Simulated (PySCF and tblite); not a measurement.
C3H6O, numbered as in [CH3:1][CH2:2][CH:3]=[O:4].

Geometries GFN2-xTB; weights from PBE0-D3(BJ)/def2-TZVP (IEF-PCM, chloroform) energies and GFN2-xTB thermal corrections, with symmetry numbers and mirror pairs. Conformers within 3 kcal/mol (GFN2-xTB free energy) were kept, 10 at most. GIAO shieldings: B97-2/pcSseg-1 (IEF-PCM, chloroform). Shifts are against TMS (¹H), TMS (¹³C) at the same level. Programs: PySCF with density fitting and tblite.

Torsions listed: C1–C2–C3–O4. Of a mirror pair one member is shown.

| conformer | shape | weight % | dipole D |
| --- | --- | --- | --- |
| 1 | 0° | 72.2 | 3.30 |
| 2 | 140° | 27.8 | 3.48 |

Task: How do the computed shifts compare with measured ones?

Result: 
| nucleus | signal | leading conformer | average | measured | medium |
| --- | --- | --- | --- | --- | --- |
| ¹H | H1 | 1.06 | 1.14 | 1.13 | not stated per compound (mostly CDCl3 or CCl4) |
| ¹H | H2 | 2.65 | 2.54 | 2.46 | not stated per compound (mostly CDCl3 or CCl4) |
| ¹³C | C1 | 8.7 | 9.2 | 5.2 | not stated per compound (mostly CDCl3 or CCl4) |
| ¹³C | C2 | 43.1 | 42.6 | 36.7 | not stated per compound (mostly CDCl3 or CCl4) |

Measured values: Pretsch, Buehlmann, Badertscher, Structure Determination of Organic Compounds, 4th ed. (2009). Mean difference for ¹H: 0.05 ppm, scatter 0.04 ppm. Mean difference for ¹³C: 4.95 ppm, scatter 0.95 ppm. The computed shifts are unscaled and lack vibrational corrections.

The run behind this (10 atoms in its input) needed 34 s (wall time) on one thread of Arm Neoverse V1. The host was shared with other jobs, which can slow a run.
